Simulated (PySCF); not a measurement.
**Computed properties of chloromethane (CH3Cl), SMILES CCl**

CH3Cl, SMILES CCl. The structure is a stationary point at B3LYP-D3(BJ)/def2-TZVP. The molecule has only one conformer. All values are computed for the isolated molecule unless a solvent is named; none is compared with measurement here.

**Structure.** The optimised structure has C3v symmetry. All 9 harmonic modes at B3LYP-D3(BJ)/def2-TZVP (PySCF) are real, so it is a minimum.

**Vibrations.** The strongest infrared lines (harmonic, unscaled, degenerate partners summed) lie at 713 cm⁻¹ (27 km/mol, C 63 %, Cl 29 %), 3073 cm⁻¹ (23 km/mol, H 98 %), 1381 cm⁻¹ (13 km/mol, H 89 %, C 11 %). The softest mode is at 713 cm⁻¹ and the zero-point energy is 23.6 kcal/mol.

**Electronic structure.** M06-2X/def2-TZVPD (PySCF) places the frontier levels at -9.86 and 0.40 eV, a gap of 10.26 eV, and gives a dipole moment of 1.98 D and a mean polarisability of 29.5 bohr³. PBE/def2-TZVPD (PySCF) at the same geometry gives -7.09 and -0.79 eV, so its gap is 3.96 eV narrower. An orbital gap is neither the optical nor the fundamental gap.

**Excitations.** TDDFT-CAM-B3LYP/def2-TZVPD (PySCF) has S1 at 7.07 eV (175 nm, f = 0.007, weak); the most intense of the 10 singlets computed lies at 8.96 eV (f = 0.11). Strengths of degenerate partners are summed. T1 (TDA) is at 6.38 eV. TDDFT-PBE/def2-TZVPD (PySCF) puts S1 at 6.52 eV. No vertical singlet excitation falls in the visible range (under 3.1 eV).

**NMR.** GIAO shifts at B3LYP/pcSseg-2 (PySCF) (non-relativistic, atoms alike by connectivity averaged): ¹³C at 33.2 ppm against TMS; ¹H at 3.1 ppm against TMS. Without spin–orbit terms, shifts of atoms bonded to Cl or Br come out too high.
